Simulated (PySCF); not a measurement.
Order these species by their calculated properties.

Each SMILES stands for a single optimised conformer of the isolated species, non-relativistic unless stated; the electronic structure was computed with PySCF and density fitting.

Dipoles, sizes and rotational constants follow the conformer. The torsions of the flexible species, by atom-mapped SMILES:
- `[CH2:1]=[C:2]([CH3:3])[CH2:4][O:5][CH2:6][O:7][CH3:8]`: C1–C2–C4–O5 0°, C2–C4–O5–C6 -179°, C4–O5–C6–O7 -67°, O5–C6–O7–C8 -67°
- `[CH2:1]=[CH:2]/[CH:3]=[P:4]\[c:5]1[cH:6][cH:7][cH:8][c:9]([F:10])[cH:11]1`: C1–C2–C3–P4 -179°, C3–P4–C5–C6 -118°
- `[CH3:1][CH2:2][NH:3][CH:4]=[O:5]`: C1–C2–N3–C4 115°, C2–N3–C4–O5 3°
- `[CH3:1][CH2:2][C:3]([NH2:4])=[O:5]`: C1–C2–C3–N4 180°, H–N4–C3–C2 0°, H–N4–C3–C2 180°
- `[CH3:1][C:2]#[C:3][PH:4][c:5]1[cH:6][cH:7][cH:8][c:9]([F:10])[cH:11]1`: C3–P4–C5–C6 -46°
- `[CH:1]#[C:2][SiH2:3][C@H:4]([CH3:5])/[C:6]([C:7]#[N:8])=[CH:9]/[F:10]`: C2–Si3–C4–C5 180°, Si3–C4–C6–C7 73°
- `[CH:1]#[C:2][CH2:3][Si@H:4]([O:5][CH3:6])[O:7][SiH2:8][CH3:9]`: C2–C3–Si4–O5 169°, C3–Si4–O5–C6 -173°, C3–Si4–O7–Si8 -43°, Si4–O7–Si8–C9 -50°
- `[CH3:1][O:2][C:3](=[O:4])[O:5][CH3:6]`: C1–O2–C3–O4 0°, O2–C3–O5–C6 180°
- `[CH3:1][N:2]([CH3:3])[CH:4]=[O:5]`: C1–N2–C4–O5 180°

The conformers of `OC[C@H]1CCCCO1` aren't listed.

Question: Rank by smallest rotational constant, highest first (GFN2-xTB).
A. `CC#CPc1cccc(F)c1`
B. `CCC(N)=O`
C. `CCNC=O`
D. `C=C(C)COCOC`
E. `C12(Cl)CC(C2)C1`
F. `C=C/C=P\c1cccc(F)c1`
G. `C=C(F)F`
H. `C#C[SiH2][C@H](C)/C(C#N)=C/F`

Answer: G (5.339 GHz), B (2.873 GHz), C (2.734 GHz), E (2.185 GHz), D (0.909 GHz), H (0.684 GHz), F (0.519 GHz), A (0.409 GHz).

Question: Rank by dipole moment, highest first (PBE0/pcSseg-1 at GFN2-xTB geometries).
A. `NC(=O)CC`
B. `CCNC=O`
C. `C#C[SiH2][C@H](C)/C(C#N)=C/F`
D. `C=C(F)F`
E. `O(C)C(=O)OC`
F. `C#CC[Si@H](OC)O[SiH2]C`

Answer: C (4.69 D), B (3.96 D), A (3.76 D), D (1.29 D), F (0.98 D), E (0.27 D).

Question: Rank by HOMO energy, lowest first (PBE0/pcSseg-1 at GFN2-xTB geometries).
A. `C=C(C)COCOC`
B. `C#C[SiH2][C@H](C)/C(C#N)=C/F`
C. `C=C(F)F`
D. `CCC(N)=O`
E. `C=C/C=P\c1cccc(F)c1`

Answer: C (-7.88 eV), B (-7.60 eV), D (-7.31 eV), A (-7.10 eV), E (-6.70 eV).

Question: By how much do the two ends of that ranking differ?

Answer: By 1.18 eV, between `C=C/C=P\c1cccc(F)c1` and `C=C(F)F`.

Question: Rank by HOMO–LUMO gap, highest first (PBE0/pcSseg-1 at GFN2-xTB geometries).
A. `C([SiH2][C@H](C)/C(C#N)=C/F)#C`
B. `OC[C@H]1CCCCO1`
C. `CC#CPc1cccc(F)c1`
D. `O(CC(C)=C)COC`
E. `CN(C)C=O`
F. `CCC(N)=O`

Answer: B (8.79 eV), F (8.26 eV), E (7.99 eV), D (7.75 eV), A (6.25 eV), C (6.01 eV).

Question: Give the two extremes of that set in kcal/mol.

Answer: `CC#CPc1cccc(F)c1`: 139 kcal/mol; `OC[C@H]1CCCCO1`: 203 kcal/mol.

Run times: 12 timed runs behind this (PBE0/pcSseg-1 NMR shielding; inputs of 6 to 21 atoms) needed 3.8 s to 2.4 min of wall time each (median 18 s), on one thread of various AMD EPYC and Arm Neoverse processors (where recorded). Some hosts were shared with other jobs, which can slow a run.
